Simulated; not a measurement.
System: CHN, charge 0, singlet. CHN (formonitrile, SMILES N#C).
B3LYP-D3(BJ)/def2-TZVP minimum from the program:
```xyz
3

C      0.0000     0.0000    -0.4969
N      0.0000     0.0000     0.6493
H      0.0000     0.0000    -1.5636
```
Charge 0, spin multiplicity 1.

Quantity: enthalpy of formation at 298 K (by atomisation, with harmonic B3LYP-D3(BJ) thermal terms and the atoms' measured values of the G2/97 table; no spin-orbit terms), in kJ/mol. UHF or UKS for unpaired electrons; spin-orbit terms are left out. CBS(X,Y): correlation extrapolated as X^-3, Hartree-Fock from the larger set (Q,5: extrapolated as (X+1)exp(-9√X)). A bracket is a step between two methods taken in the basis named. The functionals are non-relativistic, so their misses hold any scalar relativity. Double hybrids freeze cores in their MP2 part. 'core' is core correlation in cc-pwCVTZ, 'X2C' scalar relativity in cc-pVTZ-DK, both at CCSD(T). For partners of very few electrons the exact lower level stands in for a higher one.

Measured: 30.9 kcal/mol, 129.3 kJ/mol (Active Thermochemical Tables 1.112 (ions: stationary electron), as tabulated in the package chemicals); atomic spin-orbit terms, which the calculations lack, would raise the computed values.

**Question.** How far off this value is PBE/def2-TZVPD, in which direction, and which of these levels come nearer: r2SCAN/def2-TZVPD, PBE0/def2-TZVPD, B2PLYP/def2-TZVPD, CCSD(T)/CBS(cc-pVQZ,cc-pV5Z) + core + X2C?

**Answer.** PBE gives 77.1 kJ/mol, 52.2 kJ/mol below it. Errors of the others: r2SCAN/def2-TZVPD 23.6; PBE0/def2-TZVPD 10.7; B2PLYP/def2-TZVPD 5.1; CCSD(T)/CBS(cc-pVQZ,cc-pV5Z) + core + X2C 2.5; CCSD(T)/CBS(cc-pVQZ,cc-pV5Z) + [CCSDT(Q) - CCSD(T)]/cc-pVQZ + [CCSDTQ - CCSDT(Q)]/cc-pVDZ + core + X2C 1.8 kJ/mol. Nearer than PBE: r2SCAN/def2-TZVPD, PBE0/def2-TZVPD, B2PLYP/def2-TZVPD, CCSD(T)/CBS(cc-pVQZ,cc-pV5Z) + core + X2C, CCSD(T)/CBS(cc-pVQZ,cc-pV5Z) + [CCSDT(Q) - CCSD(T)]/cc-pVQZ + [CCSDTQ - CCSDT(Q)]/cc-pVDZ + core + X2C.
